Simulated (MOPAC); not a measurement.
# PM7 run of [CF3]+ (SMILES F[C+](F)F)

Aim: the vertical ionisation energy of [CF3]+ at PM7, from 2 runs. 

The calculation is run with MOPAC 23.2.5.

11 further runs of the same task are left out: 2 that didn't finish, 9 set aside as unsound or not needed.

## (1) The system as given

[CF3]+: 4 atoms, total charge +1, spin state singlet. As SMILES, `F[C+](F)F`. The shape was relaxed beforehand at PM7.

Bond lengths: F1–C2 1.273 Å, C2–F3 1.273 Å, C2–F4 1.273 Å. Angles: F1–C2–F3 120.0°, F1–C2–F4 120.0°, F3–C2–F4 120.0°.

## (2) The harmonic vibrations at PM7

The input, calc.mop:

```
PM7 CHARGE=1 THERMO FORCE AUX(PRECISION=6) T=10M THREADS=1
CF3, PM7
F[C+](F)F
F 0.717825 1 -0.107812 1 1.044983 1
C 0.002901 1 -0.005073 1 -0.002959 1
F -0.618842 1 -1.021083 1 -0.451274 1
F -0.090177 1 1.113542 1 -0.602925 1
```

Started as:

```bash
mopac calc.mop
```

calc.out:

```text
MOPAC v23.2.5
PM7 CALCULATION RESULTS
[...]
           Empirical Formula: C F3  =     4 atoms
      MOLECULAR POINT GROUP   :   D3h
[...]
 DIPOLE           X         Y         Z       TOTAL
 POINT-CHG.     6.113    -0.000    -0.000     6.113
 HYBRID        -0.000     0.000     0.000     0.000
 SUM            6.113    -0.000     0.000     6.113
          GRADIENT NORM =   0.10774
[...]
          ZERO POINT ENERGY       8.390 KCAL/MOL
[...]
 FREQUENCY           393.57         C 2 -- F 4         +48.1% (136.0%)      0.0%
[...]
 FREQUENCY           570.96         F 1 -- C 2         +33.3% ( 88.4%)      0.0%
[...]
 FREQUENCY          1052.91         F 1 -- C 2         +33.3% ( 53.8%)    100.0%
[...]
 FREQUENCY          1729.10         C 2 -- F 3         +37.4% ( 87.5%)     87.3%
[...]
   TEMP. (K)   PARTITION FUNCTION   H.O.F.    ENTHALPY  HEAT CAPACITY ENTROPY
                                   KCAL/MOL   CAL/MOLE    CAL/K/MOL  CAL/K/MOL
 298.00  VIB.     0.1486D+01                   527.5288     4.4483     2.5577
         ROT.     0.5643D+04                   888.2803     2.9808    20.1466
         INT.     0.8387D+04                  1415.8091     7.4291    22.7043
         TRA.     0.5542D+27                  1480.4672     4.9680    38.6100
         TOT.                      106.714    2896.2763    12.3971    61.3142
 200.00  VIB.     0.1149D+01                   169.8325     2.7514     1.1246
         ROT.     0.3103D+04                   596.1613     2.9808    18.9579
[...]
           FORCE CONSTANT IN CARTESIAN COORDINATES (Millidynes/A)
    ATOM   CHEMICAL       X               Y               Z
   NUMBER   SYMBOL  FORCE CONSTANT  FORCE CONSTANT  FORCE CONSTANT
      1       F       10.764536        0.686606        0.213555
      2       C       15.316914       15.316914        1.905402
      3       F        3.205195        8.245948        0.213555
      4       F        3.206983        8.244160        0.213555
[...]
 * JOB ENDED NORMALLY *
[...]
```

Wall time 0.06 s (1 thread of Arm Neoverse N1, shared host).

## (3) Doublet [CF3]2+: a single-point energy at PM7

The input, mol.mop:

```
UHF 1SCF DOUBLET DISP CHARGE=2 PM7 AUX(PRECISION=6) T=10M THREADS=1


F      0.717825 +1    -0.107812 +1     1.044983 +1
C      0.002901 +1    -0.005073 +1    -0.002959 +1
F     -0.618842 +1    -1.021083 +1    -0.451274 +1
F     -0.090177 +1     1.113542 +1    -0.602925 +1
```

Started as:

```bash
mopac mol.mop
```

mol.out:

```text
MOPAC v23.2.5
PM7 CALCULATION RESULTS
[...]
           Empirical Formula: C F3  =     4 atoms
      MOLECULAR POINT GROUP   :   D3h
[...]
     SCF FIELD WAS ACHIEVED
[...]
                              SUM =        653.89128 KCAL/MOL = FINAL HEAT OF FORMATION
          TOTAL ENERGY            =      -1485.29017 EV
          ELECTRONIC ENERGY       =      -3094.65010 EV
          CORE-CORE REPULSION     =       1609.35994 EV
          COSMO AREA              =         77.30 SQUARE ANGSTROMS
          COSMO VOLUME            =         58.24 CUBIC ANGSTROMS
          IONIZATION POTENTIAL    =         31.070816 EV
          ALPHA SOMO LUMO (EV)    =        -31.071-16.992
          BETA  SOMO LUMO (EV)    =        -32.015-22.970
          NO. OF ALPHA ELECTRONS  =         12
          NO. OF BETA  ELECTRONS  =         11
          MOLECULAR WEIGHT        =         69.0062         POINT GROUP:  D3h
[...]
                             CARTESIAN COORDINATES
   1    F        0.717825000    -0.107812000     1.044983000
   2    C        0.002901000    -0.005073000    -0.002959000
   3    F       -0.618842000    -1.021083000    -0.451274000
   4    F       -0.090177000     1.113542000    -0.602925000
           Empirical Formula: C F3  =     4 atoms
      MOLECULAR POINT GROUP   :   D3h
[...]
              NET ATOMIC CHARGES AND DIPOLE CONTRIBUTIONS
  ATOM NO.   TYPE          CHARGE      No. of ELECS.   s-Pop       p-Pop
    1          F           0.326555        6.6734     1.97341     4.70004
    2          C           0.736066        3.2639     1.29891     1.96502
    3          F           0.324312        6.6757     1.97343     4.70226
    4          F           0.613066        6.3869     1.96763     4.41931
 DIPOLE           X         Y         Z       TOTAL
 POINT-CHG.    -0.122     1.550    -0.820     1.758
 HYBRID        -0.033     0.365    -0.200     0.418
 SUM           -0.155     1.916    -1.020     2.176
[...]
                    (S**2)  =    0.754920
[...]
 * JOB ENDED NORMALLY *
[...]
```

It took 0.06 s on 1 thread of Arm Neoverse N1, shared host.

## (4) Summary of results

At PM7:

| quantity | value |
| --- | --- |
| run 2, PM7: heat of formation | 106.7 kcal/mol |
| doublet [CF3]2+: total energy | -54.58341 Eh |
| doublet [CF3]2+: HOMO energy (over α and β) | -31.07 eV |
| doublet [CF3]2+: dispersion energy | -0.13 kJ/mol |
| doublet [CF3]2+: heat of formation | 653.9 kcal/mol |
| doublet [CF3]2+: ⟨S²⟩ | 0.755 |
| vertical ionisation energy (to the doublet dication) | 23.728 eV |

The vertical ionisation energy comes to 23.73 eV (2289 kJ/mol).
